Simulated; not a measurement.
The molecule SH, multiplicity 2 (the spin of the measured ground state).

The constants come from a fifth-degree fit in 1/R (seven points, main isotopes). Runs in def2 and cc sets follow the lowest solution found near the PBE0 minimum.

Frozen-core correlation. CBS(a, b) extrapolates the correlation energy as X⁻³ and adds the Hartree–Fock energy of set b.

The values were computed with an electronic-structure code (Gaussian basis) for Hartree–Fock, density functionals and correlated methods. Each number belongs to the level named beside it.

Quantity: r_e, from seven points a level.

Costs are ratios of core time to PBE/def2-TZVPP (roughly 4 s), for whole runs (searches for the state included, and forces where a run took them) on one shared machine, so rough; each error counts from the measured 1.3409 Å [Huber and Herzberg (1979), NIST Chemistry WebBook].

A star marks coupled-cluster runs past 200 virtual orbitals, where the program's memory plan changes under this machine's limit, so their costs aren't comparable with smaller runs.

```
level                                          basis functions   cost  error (Å)
---------------------------------------------  ---------------  -----  ---------
PBE/def2-TZVPP                                              56     ×1      0.015
BHLYP/def2-TZVPP                                            56     ×1     -0.006
B2PLYP/def2-TZVPP                                           56     ×1      0.000
wB97M-V/def2-TZVPP                                          56     ×2      0.000
wB97X-V/def2-TZVPP                                          56     ×2      0.001
CCSD(T)/def2-TZVPP                                          56     ×3      0.000
CCSD(T)/aug-cc-pV(T+d)Z                                     78     ×6      0.003
CCSD(T)/def2-QZVPP                                         100    ×10      0.001
CCSD(T)/CBS(def2-TZVPP, def2-QZVPP)                          -    ×10      0.002
CCSD(T)/aug-cc-pV(Q+d)Z                                    135    ×30      0.002
CCSD(T)/aug-cc-pV(5+d)Z                                    216  ×100*      0.001
CCSD(T)/CBS(aug-cc-pV(Q+d)Z, aug-cc-pV(5+d)Z)                -  ×100*      0.001
```

What the step from CCSD(T)/aug-cc-pV(T+d)Z to CCSD(T)/aug-cc-pV(Q+d)Z costs and buys: 78 to 135 functions, cost ×5 (rough); the error goes from 0.003 to 0.002 Å.

The program is an electronic-structure code.
